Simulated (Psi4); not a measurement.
# C2HF3 (trifluoroethylene): DSD-PBEP86/def2-SVPD (density fitting for correlation)

What is the vertical singlet–triplet gap of C2HF3 (trifluoroethylene) at DSD-PBEP86/def2-SVPD (density fitting for correlation)? 

Program for the calculation: Psi4 1.11.

1 further run of the same task is left out (set aside as unsound or not needed).

### Step 1. The molecule

C2HF3: 6 atoms, total charge 0, spin state singlet. As SMILES, `FC=C(F)F`. Geometry: relaxed at PBE0-D4/def2-TZVP.

Bond lengths: F1–C2 1.332 Å, C2–C3 1.320 Å, C3–F4 1.308 Å, C3–F5 1.312 Å, C2–H6 1.080 Å. Angles: F1–C2–C3 120.8°, C2–C3–F4 125.2°, C2–C3–F5 122.9°, F4–C3–F5 111.9°, F1–C2–H6 116.4°, C3–C2–H6 122.8°.

### Step 2. A single-point energy at DSD-PBEP86/def2-SVPD (density fitting for correlation)

File input.dat:

```
memory 1600 MB

molecule system {
  0 1
  F     -0.886000    -0.775600     1.311900
  C     -0.353300     0.181600     0.553600
  C      0.342700    -0.121300    -0.526600
  F      0.577800    -1.334100    -0.955300
  F      0.885500     0.787000    -1.303100
  H     -0.524600     1.198400     0.873400
  symmetry c1
}

set basis def2-SVPD
set puream true
set e_convergence 1e-09
set d_convergence 1e-08
set scf_type pk
set dft_radial_points 99
set dft_spherical_points 590
set num_frozen_docc 5

E, wfn = energy("dsd-pbep86", return_wfn=True)
```

Run with:

```console
psi4 -i input.dat -o output.dat -n 1
```

output.dat:

```text
Psi4 1.11 release

   => Loading Basis Set <=

    Name: DEF2-SVPD
    Role: ORBITAL
    Keyword: BASIS

         ---------------------------------------------------------
                                   SCF
                              RKS Reference
                        1 Threads,   1525 MiB Core
         ---------------------------------------------------------

  ==> Geometry <==

    Molecular point group: c1
    Full point group: C1

    Geometry (in Angstrom), charge = 0, multiplicity = 1:

       Center              X                  Y                   Z               Mass
    ------------   -----------------  -----------------  -----------------  -----------------
         F           -1.011749896870    -0.492710342558     1.516499187195    18.998403162730
         C           -0.479049896870     0.464489657442     0.758199187195    12.000000000000
         C            0.216950103130     0.161589657442    -0.322000812805    12.000000000000
         F            0.452050103130    -1.051210342558    -0.750700812805    18.998403162730
         F            0.759750103130     1.069889657442    -1.098500812805    18.998403162730
         H           -0.650349896870     1.481289657442     1.077999187195     1.007825032230

  Running in c1 symmetry.

  Rotational constants: A =      0.35831  B =      0.12958  C =      0.09516 [cm^-1]
  Rotational constants: A =  10741.85044  B =   3884.60879  C =   2852.90418 [MHz]
  Nuclear repulsion =  173.973934715587177

  Charge       = 0
  Multiplicity = 1
  Electrons    = 40
  Nalpha       = 20
  Nbeta        = 20

  ==> Algorithm <==

  SCF Algorithm Type is PK.
  DIIS enabled.
  MOM disabled.
  Fractional occupation disabled.
  Guess Type is SAD.
  Energy threshold   = 1.00e-09
  Density threshold  = 1.00e-08
  Integral threshold = 1.00e-12

  ==> Primary Basis <==

  Basis Set: DEF2-SVPD
    Blend: DEF2-SVPD
    Number of shells: 47
    Number of basis functions: 117
    Number of Cartesian functions: 127
    Spherical Harmonics?: true
    Max angular momentum: 2

  ==> DFT Potential <==

   => LibXC <=

    Version 7.1.2

   => Composite Functional: DSD-PBEP86 <=

    DSD-PBEP86 SCS Double Hybrid XC Functional (not dispersion corrected)

    Deriv               =              1
    GGA                 =           TRUE
    Meta                =          FALSE

    Exchange Hybrid     =           TRUE
    MP2 Hybrid          =           TRUE

   => Exchange Functionals <=

    0.2800     XC_GGA_X_PBE

   => Exact (HF) Exchange <=

    0.7200               HF

   => Correlation Functionals <=

    0.4400     XC_GGA_C_P86

   => MP2 Correlation <=

    MP2 SCS Hybrid      =           TRUE
    MP2 OS Alpha        =       0.510000
    MP2 SS Alpha        =       0.360000

   => LibXC Density Thresholds  <==

    XC_GGA_C_P86:  1.00E-15
    XC_GGA_X_PBE:  1.00E-15

   => Molecular Quadrature <=

    Radial Scheme          =       TREUTLER
    Pruning Scheme         =           NONE
    Nuclear Scheme         =       TREUTLER

    Blocking Scheme        =         OCTREE
    BS radius alpha        =              1
    Pruning alpha          =              1
    Radial Points          =             99
    Spherical Points       =            590
    Total Points           =         337940
    Total Blocks           =           2478
    Max Points             =            256
    Max Functions          =            116
    Weights Tolerance      =       1.00E-15

  ==> Integral Setup <==

  Using in-core PK algorithm.
   Calculation information:
      Number of atoms:                   6
      Number of AO shells:              47
      Number of primitives:             79
      Number of atomic orbitals:       127
      Number of basis functions:       117

      Integral cutoff                 1.00e-12
      Number of threads:                 1

  Performing in-core PK
  Using 47658312 doubles for integral storage.
  We computed 608073 shell quartets total.
  Whereas there are 636756 unique shell quartets.

  ==> DiskJK: Disk-Based J/K Matrices <==

    J tasked:                  Yes
    K tasked:                  Yes
    wK tasked:                  No
    Memory [MiB]:             1029
    Schwarz Cutoff:          1E-12

  Cached 11.1% of DFT collocation blocks in 0.109 [GiB].

  Minimum eigenvalue in the overlap matrix is 9.5829547737E-05.
  Reciprocal condition number of the overlap matrix is 1.1303169992E-05.
    Using symmetric orthogonalization.

  ==> Pre-Iterations <==

  SCF Guess: Superposition of Atomic Densities via on-the-fly atomic UHF (no occupation information).

   -------------------------
    Irrep   Nso     Nmo
   -------------------------
     A        117     117
   -------------------------
    Total     117     117
   -------------------------

  ==> Iterations <==

                        Total Energy        Delta E     RMS |[F,P]|

   @RKS iter SAD:  -374.56733011726777   -3.74567e+02   0.00000e+00
   @RKS iter   1:  -374.89472305912466   -3.27393e-01   3.28582e-03 DIIS/ADIIS
   @RKS iter   2:  -374.92664462180369   -3.19216e-02   2.35379e-03 DIIS/ADIIS
   @RKS iter   3:  -374.95205020349385   -2.54056e-02   3.27413e-04 DIIS/ADIIS
   @RKS iter   4:  -374.95272895042126   -6.78747e-04   7.54941e-05 DIIS
   @RKS iter   5:  -374.95277582214970   -4.68717e-05   3.66092e-05 DIIS
   @RKS iter   6:  -374.95278327460812   -7.45246e-06   6.32624e-06 DIIS
   @RKS iter   7:  -374.95278380000286   -5.25395e-07   2.37487e-06 DIIS
   @RKS iter   8:  -374.95278385261372   -5.26109e-08   4.62703e-07 DIIS
   @RKS iter   9:  -374.95278385465360   -2.03988e-09   2.46846e-07 DIIS
   @RKS iter  10:  -374.95278385503605   -3.82443e-10   5.40192e-08 DIIS
   @RKS iter  11:  -374.95278385506839   -3.23439e-11   1.07903e-08 DIIS
   @RKS iter  12:  -374.95278385506924   -8.52651e-13   2.41310e-09 DIIS
  Energy and wave function converged.

  ==> Post-Iterations <==

   Electrons on quadrature grid:
      Ntotal   =   39.9999998116 ; deviation = -1.884e-07

    Orbital Energies [Eh]
    ---------------------

    Doubly Occupied:

       1A    -25.804818     2A    -25.804504     3A    -25.776537
       4A    -11.070258     5A    -10.979794     6A     -1.570819
       7A     -1.507208     8A     -1.497975     9A     -0.987527
      10A     -0.826767    11A     -0.762326    12A     -0.746242
      13A     -0.712621    14A     -0.674215    15A     -0.640902
      16A     -0.633165    17A     -0.632299    18A     -0.608761
      19A     -0.547894    20A     -0.362708

    Virtual:

      21A      0.065275    22A      0.094037    23A      0.101765
      24A      0.124942    25A      0.159270    26A      0.160912
      27A      0.175483    28A      0.191039    29A      0.204686
      30A      0.219359    31A      0.222795    32A      0.238820
      33A      0.248730    34A      0.266613    35A      0.290421
      36A      0.310717    37A      0.343338    38A      0.370596
      39A      0.393545    40A      0.407897    41A      0.412045
      42A      0.421791    43A      0.445751    44A      0.465782
      45A      0.478042    46A      0.513185    47A      0.552546
      48A      0.580274    49A      0.617584    50A      0.645378
      51A      0.647617    52A      0.676128    53A      0.684472
      54A      0.736514    55A      0.739736    56A      0.742925
      57A      0.750139    58A      0.782061    59A      0.801903
      60A      0.816645    61A      0.828885    62A      0.833087
      63A      0.855287    64A      0.864320    65A      0.881489
      66A      0.895011    67A      0.924398    68A      1.003324
      69A      1.005791    70A      1.073695    71A      1.090082
      72A      1.098619    73A      1.172190    74A      1.208972
      75A      1.251407    76A      1.308597    77A      1.379276
      78A      1.540896    79A      1.594249    80A      1.756501
      81A      1.845745    82A      1.862462    83A      1.905338
      84A      1.987064    85A      1.992363    86A      2.013033
      87A      2.039664    88A      2.068508    89A      2.101363
      90A      2.150121    91A      2.166453    92A      2.210082
      93A      2.362908    94A      2.410689    95A      2.411400
      96A      2.464965    97A      2.538810    98A      2.580364
      99A      2.592641   100A      2.771075   101A      2.954246
     102A      3.194344   103A      3.515907   104A      3.531216
     105A      3.545988   106A      3.550744   107A      3.587165
     108A      3.588715   109A      3.625206   110A      3.645293
     111A      3.660798   112A      3.728304   113A      3.812098
     114A      3.995258   115A      4.145726   116A      4.240328
     117A      4.355287

    Final Occupation by Irrep:
              A
    DOCC [    20 ]
    NA   [    20 ]
    NB   [    20 ]

  @RKS Final Energy:  -374.95278385506924

   => Energetics <=

    Nuclear Repulsion Energy =            173.9739347155871769
    One-Electron Energy =                -864.9274840645806535
    Two-Electron Energy =                 328.0881951727359365
    DFT Exchange-Correlation Energy =     -12.0874296788117750
    Empirical Dispersion Energy =           0.0000000000000000
    VV10 Nonlocal Energy =                  0.0000000000000000
    Total Energy =                       -374.9527838550692422

Computation Completed

Properties will be evaluated at   0.000000,   0.000000,   0.000000 [a0]

Properties computed using the SCF density matrix

 Multipole Moments:

 ------------------------------------------------------------------------------------
     Multipole            Electronic (a.u.)      Nuclear  (a.u.)        Total (a.u.)
 ------------------------------------------------------------------------------------

 L = 1.  Multiply by 2.5417464519 to convert [e a0] to [Debye]
 Dipole X            :          0.7385437           -0.7984015           -0.0598578
 Dipole Y            :         -1.2889605            1.8358430            0.5468825
 Dipole Z            :         -1.2016988            1.3244476            0.1227488
 Magnitude           :                                                    0.5636761

 ------------------------------------------------------------------------------------

	total time  =         38 seconds =       0.63 minutes

   => Loading Basis Set <=

    Name: (DEF2-SVPD AUX)
    Role: RIFIT
    Keyword: DF_BASIS_MP2

	 --------------------------------------------------------
	                          DF-MP2
	      2nd-Order Density-Fitted Moller-Plesset Theory
	              RMP2 Wavefunction,   1 Threads

	 --------------------------------------------------------

   => Auxiliary Basis Set <=

  Basis Set: (DEF2-SVPD AUX)
    Blend: DEF2-SVPD-RI
    Number of shells: 109
    Number of basis functions: 343
    Number of Cartesian functions: 400
    Spherical Harmonics?: true
    Max angular momentum: 3

	 --------------------------------------------------------
	                 NBF =   117, NAUX =   343
	 --------------------------------------------------------
	   CLASS    FOCC     OCC    AOCC    AVIR     VIR    FVIR
	   PAIRS       5      20      15      97      97       0
	 --------------------------------------------------------

	-----------------------------------------------------------
	 ==================> DF-MP2 Energies <====================
	-----------------------------------------------------------
	 Reference Energy          =    -374.9527838550692422 [Eh]
	 Singles Energy            =      -0.0000000000000000 [Eh]
	 Same-Spin Energy          =      -0.2555971862285438 [Eh]
	 Opposite-Spin Energy      =      -0.6798871222752448 [Eh]
	 Correlation Energy        =      -0.9354843085037887 [Eh]
	 Total Energy              =    -375.8882681635730592 [Eh]
	-----------------------------------------------------------
	 ================> DF-SCS-MP2 Energies <==================
	-----------------------------------------------------------
	 SCS Same-Spin Scale       =       0.3600000000000000 [-]
	 SCS Opposite-Spin Scale   =       0.5100000000000000 [-]
	 SCS Same-Spin Energy      =      -0.0920149870422758 [Eh]
	 SCS Opposite-Spin Energy  =      -0.3467424323603749 [Eh]
	 SCS Correlation Energy    =      -0.9010636088064750 [Eh]
	 SCS Total Energy          =    -375.8538474638756952 [Eh]
	-----------------------------------------------------------

    DSD-PBEP86 Energy Summary
    -------------------------
    DFT Reference Energy                  =  -374.9527838550692422
    Scaled MP2 Correlation                =    -0.4387574194026507
    @Final double-hybrid DFT total energy =  -375.3915412744718765

	total time  =          0 seconds =       0.00 minutes

    Psi4 run time: 0:00:38.43
```

Run time: 41 s. Hardware: 1 thread of Intel Xeon Platinum 8488C (Sapphire Rapids), shared host; peak memory 0.69 GiB.

(Part 1 of 2 ends here.)
